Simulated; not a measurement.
Lattice constants (Å)

A. Mo (bcc, Im-3m)
B. W (bcc, Im-3m)

Computed with an electronic-structure code (plane waves, PAW), the program's default PAW set. Each column's cells are at rest at that level. No structure search was made; lower ones may exist. Distinct lengths of the conventional cell; for sheets those of the run's cell.

| system | PBE | r2SCAN (own geometry) |
|---|---|---|
| A | 3.161 | 3.151 |
| B | 3.184 | [?] |

What belongs in the gaps?


- B, r2SCAN (own geometry): 3.169

The program is a code for electronic structure.
